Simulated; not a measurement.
Process, species as SMILES: FC1(F)C=CO1 [2,2-difluorooxete] + 7 [H][H] (H2) → 3 C (CH4) + 2 F (HF) + O (H2O)

Quantity: energy of full hydrogenation (electronic), in kcal/mol. Conventions: LANL2DZ all-electron up to Ne; 6-311+G** with 5d; 6-31G* and kin with 6d, 5d where marked; valence correlation only; spin-orbit terms left out; non-relativistic; dispersion terms only where a functional's name holds one. Basis-set limits of correlation are two-point, X^-3; Hartree-Fock from the larger set. [CCSD(T)-MP2]/basis is that difference in the basis named. Ab initio and DFT rows: single points at B3LYP-D3(BJ) geometries.

Coupled cluster is a level with limits of its own, used here on species with T1 under 0.025 (0.045 for open shells) and stable references: RI-MP2/CBS(aug-cc-pVTZ,aug-cc-pVQZ)+[CCSD(T)-MP2]/aug-cc-pVTZ.

Value to compare with, RI-MP2/CBS(aug-cc-pVTZ,aug-cc-pVQZ)+[CCSD(T)-MP2]/aug-cc-pVTZ: -180.1 kcal/mol.

| level | program | energy of full hydrogenation (electronic) (kcal/mol) | difference |
|---|---|---|---|
| SVWN5/6-31G* | unnamed code | -137.0 | 43.1 |
| PBE/def2-SVP | unnamed code | -149.5 | 30.6 |
| B3LYP/LANL2DZ | unnamed code | -194.6 | -14.5 |
| B3LYP/6-31G | unnamed code | -167.4 | 12.7 |
| B3LYP/6-31G* | unnamed code | -143.5 | 36.6 |
| B3LYP/6-31G** | unnamed code | -154.6 | 25.5 |
| B3LYP/6-311+G** | unnamed code | -184.1 | -4.0 |
| PBE0/def2-TZVPD | unnamed code | -181.8 | -1.7 |
| wB97M-V/def2-TZVPD | unnamed code | -175.1 | 5.0 |

Among the 7 habitual levels, SVWN5/6-31G* lies farthest from RI-MP2/CBS(aug-cc-pVTZ,aug-cc-pVQZ)+[CCSD(T)-MP2]/aug-cc-pVTZ (43.1 kcal/mol) and B3LYP/6-311+G** nearest (-4.0); 5 of 7 lie above it, and their mean absolute difference is 23.9 kcal/mol, the median 25.5. One case shows no general order.

The levels are drawn from those run, B3LYP/6-31G* more often than the rest, none by its result; left out are runs that failed, that the program found above a lower state of the same kind, or whose <S^2> lies over 0.5 above the pure value.
